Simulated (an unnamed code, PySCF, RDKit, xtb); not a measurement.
# [C2FO2]+: a search for the lowest isomer

Task: start from the formula [C2FO2]+ (charge +1), draw up candidate structures, narrow them down in stages, and characterise the one that lies lowest at 298.15 K.

Plan: many cheap relaxations first (GFN2-xTB), then density-functional screening, relaxation at BLYP-D3(BJ)/def2-SVP, vibrations and a final energy. The numbers are computed, not measured.

4 further runs of the same task are left out: 4 set aside as unsound or not needed.

### 1 Drawing up candidates

A program enumerates the bonding patterns with one Lewis structure each (two rings at most, one unusual centre or charged pair), with their diastereomers. O–O, O–halogen and N–halogen bonds and N–N–N chains are not drawn. That gives 3 candidates.

```
label        SMILES     spin
 c198  FC12O[C+]1O2  singlet
 c308   O=c1o[c+]1F  singlet
 c702  O=[C+]C(=O)F  singlet
```

Candidates are built by distance geometry, with a force field where one applies, in up to four conformers (letters a to d). 10 starts with atoms placed at random are added, to find patterns that the rules miss.

### 2 Search with GFN2-xTB

All 13 starts are relaxed the same way. One of them, c665 (atoms placed at random), in full:

start.xyz

```xyz
5
c665
C      1.451050     0.718720    -0.163730
C      0.565300    -0.755650     0.589750
F      0.197690    -0.531760    -1.100800
O     -0.282900    -1.637160     0.361270
O     -0.767110     0.808920    -1.615530
```

Started as:

```console
$ xtb start.xyz --gfn 2 --opt --chrg 1
```

Output, cut to the lines that bear on the results:

```text
* xtb version 6.7.1
[...]
          :  # basis functions                  20          :
[...]
          :  # electrons                        26          :
[...]
          :  Hamiltonian                  GFN2-xTB          :
[...]
          :  net charge                          1          :
          :  unpaired electrons                  0          :
[...]
   *** convergence criteria satisfied after 54 iterations ***
[...]
   *** GEOMETRY OPTIMIZATION CONVERGED AFTER 26 ITERATIONS ***
[...]
   *** convergence criteria satisfied after 3 iterations ***
[...]
         ::                     SUMMARY                     ::
         :::::::::::::::::::::::::::::::::::::::::::::::::::::
         :: total energy             -16.325533314125 Eh    ::
         :: gradient norm              0.000490872282 Eh/a0 ::
         :: HOMO-LUMO gap              2.183091140988 eV    ::
         ::.................................................::
         :: SCC energy               -16.453177693921 Eh    ::
         :: -> isotropic ES            0.164743178781 Eh    ::
         :: -> anisotropic ES          0.007268203199 Eh    ::
         :: -> anisotropic XC         -0.010857685933 Eh    ::
         :: -> dispersion             -0.001668835328 Eh    ::
         :: repulsion energy           0.127644379797 Eh    ::
         :: add. restraining           0.000000000000 Eh    ::
         :: total charge               1.000000000000 e     ::
         :::::::::::::::::::::::::::::::::::::::::::::::::::::
[...]
        13        2.0000           -0.7203492             -19.6017 (HOMO)
        14                         -0.6401221             -17.4186 (LUMO)
[...]
     #   Z          covCN         q      C6AA      α(0)
     1   6 C        2.612     0.206    23.646     7.953
     2   6 C        1.836     0.319    24.021     7.918
     3   9 F        1.650     0.238     7.558     3.249
     4   8 O        0.856     0.136    13.417     4.911
     5   8 O        1.727     0.102    13.229     4.911
[...]
     #   Z sym  total        # sym  WBO       # sym  WBO       # sym  WBO
 ---------------------------------------------------------------------------
     1   6 C    3.345 --     2 C    1.435     5 O    0.989     3 F    0.692
                             4 O    0.229
     2   6 C    3.888 --     4 O    2.379     1 C    1.435
     3   9 F    1.597 --     5 O    0.860     1 C    0.692
     4   8 O    2.689 --     2 C    2.379     1 C    0.229
     5   8 O    1.958 --     1 C    0.989     3 F    0.860
 ---------------------------------------------------------------------------
[...]
molecular dipole:
                 x           y           z       tot (Debye)
 q only:        0.532      -0.714      -0.707
   full:        0.390      -0.744      -0.884       3.100
molecular quadrupole (traceless):
[...]
          | TOTAL ENERGY              -16.325533314125 Eh   |
          | GRADIENT NORM               0.000490872282 Eh/α |
          | HOMO-LUMO GAP               2.183091140988 eV   |
           -------------------------------------------------
[...]
```

### 3 What the search left

10 of the 13 relaxations converged; 2 ended on a minimum already found. 8 distinct structures remain:

```
label             start         SMILES after     spin  energy (kcal/mol)           note
c308a             drawn         O=[C+]C(=O)F  singlet                0.0  bonds changed
 c668            random    [O][C][O][C][F] ‡  singlet               15.0               
 c093            random    [O][C][O][C][F] ‡  singlet               18.4               
 c038            random    [C-]#[O+].[O+]#CF  singlet               27.8     fell apart
 c597  random and drawn         FC12O[C+]1O2  singlet               67.9               
 c865            random   [C][O][C][O].[F] ‡  singlet              114.9     fell apart
 c665            random  [O][C][C]1[O][F]1 ‡  singlet              120.6               
 c167            random    [C][O][C][F][O] ‡  singlet              253.8
```

‡ marks the bonded skeleton alone, with all bonds drawn single: no Lewis structure was assigned that passes a check against the bond lengths.

### 4 Single points on the low minima

A choice of the minima (the low ones first, few conformers of a pattern, up to a cap) and the lowest that fell apart get a single point at r2SCAN-D4/def2-SVP on the tight-binding geometry, and one at HF/STO-3G for comparison. The lowest singlets are also tried as triplets at the same geometry (label ending in t). The first, c308a:

input.yaml

```yaml
crystal:
  periodic: [false, false, false]
  atoms:
    - {symbol: C, position_ang: [-1.065089, -1.779290, -0.061406]}
    - {symbol: C, position_ang: [0.107859, -0.733428, -0.090007]}
    - {symbol: F, position_ang: [0.387979, -0.273036, 1.069277]}
    - {symbol: O, position_ang: [-1.821080, -2.514667, -0.375552]}
    - {symbol: O, position_ang: [0.549149, -0.527471, -1.143680]}
basis:
  gaussian: {orbitals: def2-SVP}
total_charge: 1
hamiltonian: {xc: {name: r2SCAN}, dispersion: d4}
scf: {lower_state_search: "off"}
output: {orbitals: {seedname: orbitals}}
```

Started as:

```console
$ dft run input.yaml --threads 1 --pin off --max-ram 2610MiB --events-out events.jsonl --progress --plain --runs-dir runs
```

Output, cut to the lines that bear on the results:

```text
Warning: RAYON_NUM_THREADS=1 ignored (pool sized by the plan → 1); use --threads N
Functional definition: r2SCAN
  name "r2SCAN"
[...]
750 factors; their error is unknown
[...]
mean field -8862.75197063 eV, -325.7001275315 hartree, gradient 1.0e-6 eV, S^2 0.000000; 0 other end points of the search recorded, 0 dependent functions left out
reference -8862.75197428 eV, -325.7001276656 hartree; 18, 18 occupied and 52, 52 virtual orbitals, 750 factors
Total energy: -8862.76745002 eV, -325.7006963887 hartree
Checks for a lower state left out: stability, starts, cluster_reference, orbital_swaps, neighbouring_geometries, increment
```

Wall time 0.87 s (1 thread of Intel Xeon 6975P-C (Granite Rapids), shared host).

Relative energies in kcal/mol, each column from its lowest structure that stays in one piece:

```
 label             SMILES     spin  GFN2-xTB  HF/STO-3G  r2SCAN-D4/def2-SVP
 c308a       O=[C+]C(=O)F  singlet       0.0        0.0                 0.0
  c038  [C-]#[O+].[O+]#CF  singlet      27.8       25.7                32.8
  c668  [O][C][O][C][F] ‡  singlet      15.0       27.2                50.7
  c093  [O][C][O][C][F] ‡  singlet      18.4       37.1                59.8
 c668t  [O][C][O][C][F] ‡  triplet         –          –                84.6
  c597       FC12O[C+]1O2  singlet      67.9       62.5                87.1
c308at       O=[C+]C(=O)F  triplet         –          –               100.9
```

‡ marks the bonded skeleton alone, with all bonds drawn single: no Lewis structure was assigned that passes a check against the bond lengths.

### 5 Relaxing the best candidates

3 candidates are relaxed at BLYP-D3(BJ)/def2-SVP (chosen among the lowest in one piece). The first, c308a:

input.yaml

```yaml
crystal:
  periodic: [false, false, false]
  atoms:
    - symbol: C
      position_ang: [-1.065089, -1.779290, -0.061406]
    - symbol: C
      position_ang: [0.107859, -0.733428, -0.090007]
    - symbol: F
      position_ang: [0.387979, -0.273036, 1.069277]
    - symbol: O
      position_ang: [-1.821080, -2.514667, -0.375552]
    - symbol: O
      position_ang: [0.549149, -0.527471, -1.143680]
basis:
  gaussian:
    orbitals: def2-SVP
total_charge: 1
hamiltonian:
  xc: {name: BLYP}
  dispersion: d3bj
scf:
  lower_state_search: off
relax:
  f_tol: 0.003
```

Started as:

```console
$ dft run input.yaml --threads 1 --pin off --max-ram 2610MiB --events-out events.jsonl --progress --plain --runs-dir runs
```

Output, cut to the lines that bear on the results:

```text
Warning: RAYON_NUM_THREADS=1 ignored (pool sized by the plan → 1); use --threads N
[...]
Functional definition: BLYP
  name "BLYP"
[...]
750 factors; their error is unknown
[...]
mean field -8866.39768126 eV, -325.8341049259 hartree, gradient 7.8e-7 eV, S^2 0.000000; 0 other end points of the search recorded, 0 dependent functions left out
[...]
reference -8866.39787037 eV, -325.8341118757 hartree; 18, 18 occupied and 52, 52 virtual orbitals, 750 factors
relax step   1: F+E_penalty+E_count = -8866.55176905 eV  Δ(F+E_penalty+E_count) = +0.000e0 eV  max|allowed force component| = 2.782e0 eV/Å  Δτ_max = 0.0000 Å  (18 SCF iters, accepted)
[...]
relax step   3: F+E_penalty+E_count = -8866.64102850 eV  Δ(F+E_penalty+E_count) = -2.319e-3 eV  max|allowed force component| = 1.583e-1 eV/Å  Δτ_max = 0.0084 Å  (22 SCF iters, accepted)
[...]
relax step   8: F+E_penalty+E_count = -8866.64407495 eV  Δ(F+E_penalty+E_count) = -2.072e-3 eV  max|allowed force component| = 3.628e-2 eV/Å  Δτ_max = 0.0101 Å  (23 SCF iters, accepted)
[...]
relax step   9: F+E_penalty+E_count = -8866.64411891 eV  Δ(F+E_penalty+E_count) = -4.396e-5 eV  max|allowed force component| = 2.566e-3 eV/Å  Δτ_max = 0.0018 Å  (24 SCF iters, accepted)
Total energy: -8866.64430864 eV, -325.8431683151 hartree
Atom 0 at    -1.057784    -1.776416    -0.079269 Å, force     0.002532     0.002308    -0.000489 eV/Å
Atom 1 at     0.122854    -0.722618    -0.105334 Å, force    -0.001620    -0.001653    -0.001539 eV/Å
Atom 2 at     0.361179    -0.293389     1.087946 Å, force     0.000966     0.001267     0.002566 eV/Å
Atom 3 at    -1.852699    -2.535451    -0.336409 Å, force    -0.002052    -0.001975    -0.000233 eV/Å
Atom 4 at     0.585267    -0.500019    -1.168302 Å, force     0.000173     0.000054    -0.000305 eV/Å
Dipole moment:    -0.351215    -0.294732     0.111713 e Å
Checks for a lower state left out: stability, starts, cluster_reference, orbital_swaps, neighbouring_geometries, increment
```

It took 5.1 s on 1 thread of Intel Xeon 6975P-C (Granite Rapids), shared host.

Energy change by step (eV): 0.0000, -0.0869, -0.0893, -0.0897, -0.0900, -0.0902, -0.0855, -0.0923, -0.0924.

After the run. Bond lengths: C1–C2 1.583 Å, C2–F3 1.290 Å, C1–O4 1.129 Å, C2–O5 1.180 Å. Angles: C1–C2–F3 110.1°, C1–C2–O5 115.6°, F3–C2–O5 134.2°, C2–C1–O4 165.8°.

### 6 After refinement

```
label     spin  r2SCAN-D4/def2-SVP (kcal/mol)  BLYP-D3(BJ)/def2-SVP, relaxed (kcal/mol)   time                             note
c308a  singlet                            0.0                                       0.0  5.1 s                                 
 c668  singlet                           50.7                                      33.2  6.6 s  fell apart ([C][F].[O][C][O] ‡)
 c093  singlet                           59.8                                      37.8  6.6 s  fell apart ([C][F].[O][C][O] ‡)
```

‡ marks the bonded skeleton alone, with all bonds drawn single: no Lewis structure was assigned that passes a check against the bond lengths.

c308a: Bond lengths: C1–C2 1.583 Å, C2–F3 1.290 Å, C1–O4 1.129 Å, C2–O5 1.180 Å. Angles: C1–C2–F3 110.1°, C1–C2–O5 115.6°, F3–C2–O5 134.2°, C2–C1–O4 165.8°.

c668: Bond lengths: C2–F3 1.205 Å, C1–O4 1.209 Å, C1–O5 1.154 Å. Angles: O4–C1–O5 178.3°. A long bond or contact: C2–O4 1.937 Å.

c093: Bond lengths: C1–F3 1.205 Å, C2–O4 1.206 Å, C2–O5 1.156 Å. Angles: O4–C2–O5 178.2°. A long bond or contact: C1–O4 1.998 Å.

### 7 Harmonic analysis of the finalists

The lowest few in one piece go on as finalists (c668, c093 drop out). Harmonic vibrations at BLYP-D3(BJ)/def2-SVP test each finalist and give the zero-point energy and the thermal terms. The first, c308a:

input.yaml

```yaml
crystal:
  periodic: [false, false, false]
  atoms:
    - {symbol: C, position_ang: [-1.057784, -1.776416, -0.079269]}
    - {symbol: C, position_ang: [0.122854, -0.722618, -0.105334]}
    - {symbol: F, position_ang: [0.361179, -0.293389, 1.087946]}
    - {symbol: O, position_ang: [-1.852699, -2.535451, -0.336409]}
    - {symbol: O, position_ang: [0.585267, -0.500019, -1.168302]}
basis:
  gaussian:
    orbitals: def2-SVP
total_charge: 1
hamiltonian:
  xc: {name: BLYP}
  dispersion: d3bj
scf:
  lower_state_search: off
phonons: {}
```

Started as:

```console
$ dft run input.yaml --threads 1 --pin off --max-ram 2610MiB --events-out events.jsonl --progress --plain --runs-dir runs
```

Output, cut to the lines that bear on the results:

```text
Warning: RAYON_NUM_THREADS=1 ignored (pool sized by the plan → 1); use --threads N
[... 2 set-up lines as earlier in the session ...]
[...]
750 factors; their error is unknown
[...]
mean field -8866.49131803 eV, -325.8375460139 hartree, gradient 1.7e-6 eV, S^2 0.000000; 0 other end points of the search recorded, 0 dependent functions left out
[...]
reference -8866.49150811 eV, -325.8375529992 hartree; 18, 18 occupied and 52, 52 virtual orbitals, 750 factors
[...]
750 factors; their error is unknown
mean field -8866.49109889 eV, -325.8375379609 hartree, gradient 1.0e-6 eV, S^2 0.000000; 0 other end points of the search recorded, 0 dependent functions left out
[...]
reference -8866.49128900 eV, -325.8375449470 hartree; 18, 18 occupied and 52, 52 virtual orbitals, 750 factors
[...]
750 factors; their error is unknown
[...]
mean field -8866.49109568 eV, -325.8375378429 hartree, gradient 1.1e-6 eV, S^2 0.000000; 0 other end points of the search recorded, 0 dependent functions left out
[...]
reference -8866.49128582 eV, -325.8375448302 hartree; 18, 18 occupied and 52, 52 virtual orbitals, 750 factors
Total energy: -8866.64430769 eV, -325.8431682802 hartree
Atom 0 at    -1.057784    -1.776416    -0.079269 Å, force     0.002548     0.002327    -0.000473 eV/Å
Atom 1 at     0.122854    -0.722618    -0.105334 Å, force    -0.001618    -0.001669    -0.001593 eV/Å
Atom 2 at     0.361179    -0.293389     1.087946 Å, force     0.000966     0.001271     0.002574 eV/Å
Atom 3 at    -1.852699    -2.535451    -0.336409 Å, force    -0.002066    -0.001989    -0.000237 eV/Å
Atom 4 at     0.585267    -0.500019    -1.168302 Å, force     0.000171     0.000060    -0.000271 eV/Å
Dipole moment:    -0.351214    -0.294731     0.111713 e Å
Vibrations: 166.63 251.39 402.57 543.02 667.47 672.97 1134.82 1918.68 2257.40 cm⁻¹, zero-point energy 0.496864 eV
Checks for a lower state left out: stability, starts, cluster_reference, orbital_swaps, neighbouring_geometries, increment
```

Run time: 15 s. Hardware: 1 thread of Intel Xeon 6975P-C (Granite Rapids), shared host.

### 8 Zero-point energy and free-energy terms

At 298.15 K and 1 atm, ideal gas, rigid rotor and harmonic oscillator:

```
label        SMILES     spin  point group  lowest mode (cm⁻¹)  zero-point (kcal/mol)  G − E (kcal/mol)
c308a  O=[C+]C(=O)F  singlet           Cs                 167                   11.5              -6.1
```

### 9 The final energy

Single points at CCSD(T)/def2-TZVPP on the refined geometries decide the order.

c308a, CCSD(T)/def2-TZVPP:

input.yaml

```yaml
crystal:
  periodic: [false, false, false]
  atoms:
    - symbol: C
      position_ang: [-1.057784, -1.776416, -0.079269]
    - symbol: C
      position_ang: [0.122854, -0.722618, -0.105334]
    - symbol: F
      position_ang: [0.361179, -0.293389, 1.087946]
    - symbol: O
      position_ang: [-1.852699, -2.535451, -0.336409]
    - symbol: O
      position_ang: [0.585267, -0.500019, -1.168302]
basis:
  gaussian:
    orbitals: def2-TZVPP
total_charge: 1
correlation:
  method: ccsd_t
  frozen_orbitals: {F: 1, C: 1, O: 1}
```

Started as:

```console
$ dft run input.yaml --threads 1 --pin off --max-ram 2610MiB --events-out events.jsonl --progress --plain --runs-dir runs
```

Output, cut to the lines that bear on the results:

```text
Warning: RAYON_NUM_THREADS=1 ignored (pool sized by the plan → 1); use --threads N
Functional definition: HF
  name "HF"
[...]
1030 factors; integrals over basis functions are off by at most 7.3e-4 eV
[...]
mean field -8834.48708107 eV, -324.6614119990 hartree, gradient 2.0e-6 eV, S^2 0.000000; 0 other end points of the search recorded, 0 dependent functions left out
5 core orbitals not correlated: weight in the atoms' cores, before any rotation towards them, 1.000 or more for the frozen orbitals, at most 0.000 for the correlated occupied ones
reference -8834.48708107 eV, -324.6614119990 hartree; 13, 13 occupied and 137, 137 virtual orbitals, 1030 factors
second order -26.92510182 eV of doubles, -0.00000000 eV of singles
cycle   1  -25.56579842 eV  change     1.4e0 eV  update   1.6e-1
[...]
cycle  12  -26.63723401 eV  change   -1.1e-5 eV  update   5.2e-6
perturbative correction -1.26020474 eV, -0.0463116698 hartree
Total energy: -8862.38451982 eV, -325.6866239634 hartree
```

It took 27 s on 1 thread of Intel Xeon 6975P-C (Granite Rapids), shared host; peak memory 1.3 GiB.

### 10 Putting it together

Energies in kcal/mol from c308a; G adds the thermal terms to the CCSD(T)/def2-TZVPP energy. The columns left of the relaxed level are at the tight-binding geometries.

```
label        SMILES     spin  GFN2-xTB  HF/STO-3G  r2SCAN-D4/def2-SVP  BLYP-D3(BJ)/def2-SVP  HF/def2-TZVPP  MP2/def2-TZVPP  CCSD(T)/def2-TZVPP    G  share at equilibrium     T1
c308a  O=[C+]C(=O)F  singlet       0.0        0.0                 0.0                   0.0            0.0             0.0                 0.0  0.0               100.0 %  0.020
```

Lowest found: c308a, `O=[C+]C(=O)F`, a singlet of point group Cs. Bond lengths: C1–C2 1.583 Å, C2–F3 1.290 Å, C1–O4 1.129 Å, C2–O5 1.180 Å. Angles: C1–C2–F3 110.1°, C1–C2–O5 115.6°, F3–C2–O5 134.2°, C2–C1–O4 165.8°.

```xyz
5

C    -1.0578   -1.7764   -0.0793
C     0.1229   -0.7226   -0.1053
F     0.3612   -0.2934    1.0879
O    -1.8527   -2.5355   -0.3364
O     0.5853   -0.5000   -1.1683
```

### 11 Density, orbitals and dipole (PBE0/def2-TZVPD)

Changes to input.yaml since step 9:

```diff
@@ -14,7 +14,5 @@
 basis:
-  gaussian:
-    orbitals: def2-TZVPP
+  gaussian: {orbitals: def2-TZVPD}
 total_charge: 1
-correlation:
-  method: ccsd_t
-  frozen_orbitals: {F: 1, C: 1, O: 1}
+hamiltonian: {xc: pbe0}
+output: {forces: true, orbitals: {seedname: orbitals}}
```

Started as:

```console
$ dft run input.yaml --threads 1 --pin off --max-ram 2610MiB --events-out events.jsonl --progress --plain --runs-dir runs
```

Output, cut to the lines that bear on the results:

```text
Warning: RAYON_NUM_THREADS=1 ignored (pool sized by the plan → 1); use --threads N
Functional definition: PBE0
  name "PBE0"
[...]
913 factors; their error is unknown
[...]
mean field -8868.24477003 eV, -325.9019841863 hartree, gradient 3.0e-5 eV, S^2 0.000000; 0 other end points of the search recorded, 0 dependent functions left out
[...]
reference -8868.24479967 eV, -325.9019852755 hartree; 18, 18 occupied and 176, 176 virtual orbitals, 913 factors
Total energy: -8868.24479967 eV, -325.9019852755 hartree
Atom 0 at    -1.057784    -1.776416    -0.079269 Å, force    -1.691344    -1.677873    -0.896315 eV/Å
Atom 1 at     0.122854    -0.722618    -0.105334 Å, force     0.887741     0.644377    -0.839609 eV/Å
Atom 2 at     0.361179    -0.293389     1.087946 Å, force    -0.269442    -0.435316    -1.072194 eV/Å
Atom 3 at    -1.852699    -2.535451    -0.336409 Å, force     2.039178     1.969461     0.783867 eV/Å
Atom 4 at     0.585267    -0.500019    -1.168302 Å, force    -0.966133    -0.500649     2.024251 eV/Å
Dipole moment:    -0.366640    -0.304673     0.133263 e Å
```

It took 3.3 s on 1 thread of Intel Xeon 6975P-C (Granite Rapids), shared host.

[end of part 1 of 2]
